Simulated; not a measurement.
A run for the program: R-SVWN5/def2-TZVPPD on C3H8 (SMILES CCC) with ghost functions. Files ending in .json are basis or fitting sets from the Basis Set Exchange.

Input:
```yaml
crystal:
  periodic: [false, false, false]
  atoms:
    - {symbol: C, position_ang: [0.62935772, -1.17217090, 3.62232078]}
    - {symbol: C, position_ang: [0.00129634, -0.02515065, 4.40951930]}
    - {symbol: C, position_ang: [-0.62611759, 1.03766562, 3.51150858]}
    - {symbol: H, position_ang: [1.07197775, -1.92096817, 4.28163963]}
    - {symbol: H, position_ang: [-0.11748018, -1.67985231, 3.00534298]}
    - {symbol: H, position_ang: [1.42178981, -0.80764170, 2.96252444]}
    - {symbol: H, position_ang: [0.76243351, 0.43732897, 5.04456205]}
    - {symbol: H, position_ang: [-0.75876999, -0.42478487, 5.08707635]}
    - {symbol: H, position_ang: [-1.06796543, 1.84603104, 4.09671488]}
    - {symbol: H, position_ang: [0.11788049, 1.48008692, 2.84443491]}
    - {symbol: H, position_ang: [-1.41515611, 0.61120114, 2.88717128]}
basis:
  gaussian:
    orbitals: def2-TZVPPD.json
    ghost_atoms:
      - {symbol: I, position_ang: [-0.07539172, -0.14268552, -0.62459203]}
      - {symbol: H, position_ang: [0.20738496, -0.56264426, 0.90847551]}
hamiltonian:
  xc: {name: SVWN5}
scf: {lower_state_search: off}
```

Program output:

```
WARN dft: RAYON_NUM_THREADS=1 ignored (pool sized by the plan → 1); use --threads N
Functional definition: SVWN5
these checks for a lower state are left out or cut short: stability, starts, cluster_reference, orbital_swaps, neighbouring_geometries, increment
integrals: 0.27 GiB planned
1384 factors; their error is unknown
mean field: 2.03 GiB planned
mean field evaluation 1: about -3195.3652 eV, gradient 8.3e1 eV
mean field evaluation 2: about -3158.0958 eV, gradient 1.4e2 eV
mean field evaluation 4: about -3211.5043 eV, gradient 1.0e1 eV
mean field evaluation 8: about -3211.7321 eV, gradient 3.5e-1 eV
mean field evaluation 16: about -3211.6911 eV, gradient 1.3e-4 eV
mean field -3211.69106384 eV, -118.0274696336 hartree, gradient 4.7e-6 eV, S^2 0.000000; 0 other end points of the search recorded, 0 dependent functions left out
reference -3211.69111046 eV, -118.0274713469 hartree; 13, 13 occupied and 310, 310 virtual orbitals, 1384 factors
Total energy: -3211.69111046 eV, -118.0274713469 hartree
Checks for a lower state left out: stability, starts, cluster_reference, orbital_swaps, neighbouring_geometries, increment
```

The calculation finished and met its thresholds.

Cost: about 2.2 core-seconds (a rough figure).
